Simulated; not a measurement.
**GeTe (R3m, No. 160, 2 atoms in the cell): band gap by level of theory**

No measured value is used here.

```
level (code)              value (eV)
-------------------  ---------------
PBE+SOC     0.29 (indirect)
PBEsol+SOC  0.27 (indirect)
r²SCAN+SOC              [?]
```

Task: Some entries are withheld; supply them.

Result: 
- r²SCAN+SOC, value (eV): 0.32 (indirect)

Computed values are for a static lattice.  Values are at the PBEsol cell. Cutoffs differ between the levels. The program's density-functional and Hartree–Fock values are scalar-relativistic unless marked +SOC, with PAW data made under PBE.
